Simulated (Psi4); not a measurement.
**singlet [NH2]+ at 6 levels**

We compute a comparison of 6 runs (M06-L/def2-TZVPPD, TPSSh/def2-TZVPPD, revPBE/def2-TZVPPD, wB97X-V/def2-TZVPPD, CC3/def2-TZVPPD, OMP2/def2-TZVPPD) of singlet [NH2]+. 

The results are computed with Psi4 1.11.

## Step 1: The structure to begin with

[NH2]+ has 3 atoms, charge +1, and is taken as a singlet. As SMILES of the parent species, `[NH2]`. The coordinates come from a PBE0-D4/def2-TZVP relaxation. That shape belongs to the parent species and isn't relaxed for this state.

Bond lengths: N1–H2 1.027 Å, N1–H3 1.027 Å. Angles: H2–N1–H3 103.1°.

## Step 2: Energy and gradient at M06-L/def2-TZVPPD (run 1)

Contents of h2n.xyz:

```xyz
3
H2N
N      0.337090    -0.200010     0.166180
H      0.130750     0.805920     0.159430
H     -0.467840    -0.605900    -0.325600
```

Contents of run.py:

```python
import psi4

psi4.set_memory('2200 MB')
psi4.set_num_threads(1)
psi4.core.set_output_file('output.dat', False)

with open('h2n.xyz') as f:
    atoms = ''.join(f.readlines()[2:])
geom = psi4.geometry('1 1\n' + atoms + 'symmetry c1')

options = {'basis': 'def2-TZVPPD', 'puream': True, 'e_convergence': 1e-09, 'd_convergence': 1e-08, 'scf_type': 'pk', 'dft_radial_points': 99, 'dft_spherical_points': 590}
psi4.set_options(options)

e, wfn = psi4.gradient('m06-l', return_wfn=True)
psi4.oeprop(wfn, 'DIPOLE', 'MULLIKEN_CHARGES', 'LOWDIN_CHARGES', title='M06-L')
print('gradient / Eh bohr^-1')
print(e.np.round(6))
print(f'energy = {wfn.energy():.10f} Eh')
```

Command:

```sh
$ python run.py
```

output.dat:

```text
[...]
  Running in c1 symmetry.
[...]
  Nuclear repulsion =    7.543471872528530
[...]
  Multiplicity = 1
[...]
  Nalpha       = 4
  Nbeta        = 4
[...]
    Number of basis functions: 71
[...]
   @RKS iter   1:   -55.42231184974139    2.04587e-02   1.93977e-03 DIIS/ADIIS
[...]
   @RKS iter   8:   -55.42946278717462   -6.01830e-12   7.91038e-09 DIIS
[...]
    Orbital Energies [Eh]
    ---------------------
    Doubly Occupied:
       1A    -14.723111     2A     -1.235266     3A     -0.856463
       4A     -0.709240
[...]
  @RKS Final Energy:   -55.42946278717462
   => Energetics <=
    Nuclear Repulsion Energy =              7.5434718725285297
    One-Electron Energy =                 -86.1316968757021755
    Two-Electron Energy =                  30.4067331486663264
    DFT Exchange-Correlation Energy =      -7.2479709326673030
    Empirical Dispersion Energy =           0.0000000000000000
    VV10 Nonlocal Energy =                  0.0000000000000000
    Total Energy =                        -55.4294627871746215
[...]
  -Total Gradient:
     Atom            X                  Y                   Z
    ------   -----------------  -----------------  -----------------
       1       -0.013864603632     0.007416739014     0.000000000008
       2       -0.002119429455    -0.020508547176    -0.000000000004
       3        0.015892692423     0.013140717118    -0.000000000004
[...]
 Multipole Moments:
 ------------------------------------------------------------------------------------
     Multipole            Electronic (a.u.)      Nuclear  (a.u.)        Total (a.u.)
 ------------------------------------------------------------------------------------
 L = 1.  Multiply by 2.5417464519 to convert [e a0] to [Debye]
 Dipole X            :          0.1532739           -0.9230241           -0.7697502
 Dipole Y            :         -0.0820341            0.4940110            0.4119769
 Dipole Z            :          0.0000000            0.0000000            0.0000000
 Magnitude           :                                                    0.8730638
[...]
  Mulliken Charges: (a.u.)
   Center  Symbol    Alpha    Beta     Spin     Total
       1     N     3.12096  3.12096  0.00000  0.75808
       2     H     0.43952  0.43952  0.00000  0.12096
       3     H     0.43952  0.43952  0.00000  0.12096
   Total alpha =  4.00000, Total beta =  4.00000, Total charge =  1.00000
  Lowdin Charges: (a.u.)
   Center  Symbol    Alpha    Beta     Spin     Total
       1     N     2.98520  2.98520  0.00000  1.02959
       2     H     0.50740  0.50740  0.00000 -0.01479
       3     H     0.50740  0.50740  0.00000 -0.01480
[...]
```

The script printed:

```text
gradient / Eh bohr^-1
[[-0.013865  0.007417  0.      ]
 [-0.002119 -0.020509 -0.      ]
 [ 0.015893  0.013141 -0.      ]]
energy = -55.4294627872 Eh
```

Wall time 20 s (1 thread of Intel Xeon at 2.50GHz (Skylake/Cascade Lake), shared host); peak memory 1.1 GiB.

## Step 3: Energy and gradient at TPSSh/def2-TZVPPD (run 2)

Contents of h2n.in:

```
memory 2200 mb

molecule geom {
  1 1
  N
  H 1 r2
  H 1 r3 2 a3

  r2 = 1.026897
  r3 = 1.026892
  a3 = 103.0934
  symmetry c1
}

set puream true
set e_convergence 1e-09
set d_convergence 1e-08
set scf_type pk
set dft_radial_points 99
set dft_spherical_points 590

gradient("tpssh/def2-TZVPPD")
print_variables()
```

Command:

```sh
$ psi4 -i h2n.in -o h2n.out -n 1
```

h2n.out:

```text
[...]
  Running in c1 symmetry.
[...]
  Nuclear repulsion =    7.543469834310265
[...]
  Multiplicity = 1
[...]
  Nalpha       = 4
  Nbeta        = 4
[...]
    Number of basis functions: 71
[...]
   @RKS iter   1:   -55.43014911044048    2.02895e-02   1.83296e-03 DIIS/ADIIS
[...]
   @RKS iter   7:   -55.43662355179958   -1.84741e-12   1.67994e-09 DIIS
[...]
    Orbital Energies [Eh]
    ---------------------
    Doubly Occupied:
       1A    -14.801153     2A     -1.261894     3A     -0.878069
       4A     -0.732017
[...]
  @RKS Final Energy:   -55.43662355179958
   => Energetics <=
    Nuclear Repulsion Energy =              7.5434698343102653
    One-Electron Energy =                 -86.1143811684032983
    Two-Electron Energy =                  29.6864968515941570
    DFT Exchange-Correlation Energy =      -6.5522090693007042
    Empirical Dispersion Energy =           0.0000000000000000
    VV10 Nonlocal Energy =                  0.0000000000000000
    Total Energy =                        -55.4366235517995847
[...]
 Multipole Moments:
 ------------------------------------------------------------------------------------
     Multipole            Electronic (a.u.)      Nuclear  (a.u.)        Total (a.u.)
 ------------------------------------------------------------------------------------
 L = 1.  Multiply by 2.5417464519 to convert [e a0] to [Debye]
 Dipole X            :          0.1326623           -0.8198494           -0.6871871
 Dipole Y            :          0.1053491           -0.6510514           -0.5457023
 Dipole Z            :          0.0000000            0.0000000            0.0000000
 Magnitude           :                                                    0.8775062
[...]
  -Total Gradient:
     Atom            X                  Y                   Z
    ------   -----------------  -----------------  -----------------
       1       -0.015424323933    -0.012244469984     0.000000000018
       2       -0.006614252634     0.024159512443    -0.000000000009
       3        0.022036968190    -0.011916320216    -0.000000000009
[...]
```

Run time: 34 s. Hardware: 1 thread of Intel Xeon at 2.50GHz (Skylake/Cascade Lake), shared host; peak memory 1.1 GiB.

Runs 3 to 5 aren't shown in full; the table further down has their settings and results.

## Step 4: The energy at OMP2/def2-TZVPPD (density fitting for correlation) (run 6)

Contents of job.inp:

```
memory 2200 mb

molecule {
  1 1
  N      0.337090    -0.200010     0.166180
  H      0.130750     0.805920     0.159430
  H     -0.467840    -0.605900    -0.325600
  units angstrom
  symmetry c1
  no_reorient
  no_com
}

set puream true
set e_convergence 1e-09
set d_convergence 1e-08
set scf_type pk
set num_frozen_docc 1

e_tot, wfn = energy("omp2/def2-TZVPPD", return_wfn=True)
print_variables()
```

Command:

```sh
$ psi4 job.inp job.out -n 1
```

job.out:

```text
[...]
  Running in c1 symmetry.
[...]
  Nuclear repulsion =    7.543471872528530
[...]
  Multiplicity = 1
[...]
  Nalpha       = 4
  Nbeta        = 4
[...]
    Number of basis functions: 71
[...]
   @RHF iter   1:   -55.11041863747989   -2.65973e-01   3.73761e-03 ADIIS/DIIS
[...]
   @RHF iter   9:   -55.15602119382115   -3.97904e-12   3.22212e-09 DIIS
[...]
    Orbital Energies [Eh]
    ---------------------
    Doubly Occupied:
       1A    -16.108430     2A     -1.546819     3A     -1.078746
       4A     -0.938777
[...]
  @RHF Final Energy:   -55.15602119382115
   => Energetics <=
    Nuclear Repulsion Energy =              7.5434718725285297
    One-Electron Energy =                 -86.0534409341241826
    Two-Electron Energy =                  23.3539478677745080
    Total Energy =                        -55.1560211938211467
[...]
 Multipole Moments:
 ------------------------------------------------------------------------------------
     Multipole            Electronic (a.u.)      Nuclear  (a.u.)        Total (a.u.)
 ------------------------------------------------------------------------------------
 L = 1.  Multiply by 2.5417464519 to convert [e a0] to [Debye]
 Dipole X            :         -4.0342612            3.8220467           -0.2122145
 Dipole Y            :          2.3936901           -2.2677658            0.1259243
 Dipole Z            :         -1.9888371            1.8842270           -0.1046100
 Magnitude           :                                                    0.2680209
[...]
	Warning: cc_lambda option is changed to TRUE
	For this residual convergence, default PCG convergence is:     1.00e-07
[...]
	DF-MP2 Total Energy (a.u.)         :   -55.30981054352092
[...]
	DF-MP2 Total Energy (a.u.)         :   -55.31072408745757
[...]
	DF-OMP2 Total Energy (a.u.)        :   -55.31072408745768
[...]
```

It took 17 s on 1 thread of Intel Xeon at 2.50GHz (Skylake/Cascade Lake), shared host; peak memory 0.24 GiB.

## Step 5: The series

```tsv
run	level	task	frozen core orbitals	energy (Eh)	HOMO energy (eV)	LUMO energy (eV)	HOMO–LUMO gap (eV)	wall time
1	M06-L/def2-TZVPPD	gradient	0	-55.429463	-19.30	-17.16	2.14	20 s
2	TPSSh/def2-TZVPPD	gradient	0	-55.436624	-19.92	-17.12	2.80	34 s
3	revPBE/def2-TZVPPD	gradient	0	-55.417472	-19.02	-18.17	0.84	14 s
4	wB97X-V/def2-TZVPPD	energy	0	-55.419062	-23.50	-13.53	9.97	45 s
5	CC3/def2-TZVPPD	energy	1	-55.341435	-25.55	-9.98	15.57	1.7 min
6	OMP2/def2-TZVPPD (density fitting for correlation)	energy	1	-55.310724	-25.55	-9.98	15.57	17 s
```

## Step 6: Outcome

| quantity | value |
| --- | --- |
| run 6: total energy | -55.31072 Eh |
| run 6: HOMO energy (Hartree–Fock orbitals) | -25.55 eV |
| run 6: LUMO energy (Hartree–Fock orbitals) | -9.98 eV |
| run 6: HOMO–LUMO gap (Hartree–Fock orbitals) | 15.57 eV |
| run 6: correlation energy (1 core orbital frozen) | -154.7 mEh |

**Reading.** Over runs 1, 2, 3, 4 the HOMO–LUMO gap runs from 0.84 eV (revPBE/def2-TZVPPD) to 9.97 eV (wB97X-V/def2-TZVPPD). Totals of different functionals can't be ranked against each other. All runs together took 3.9 min, the longest 1.7 min.
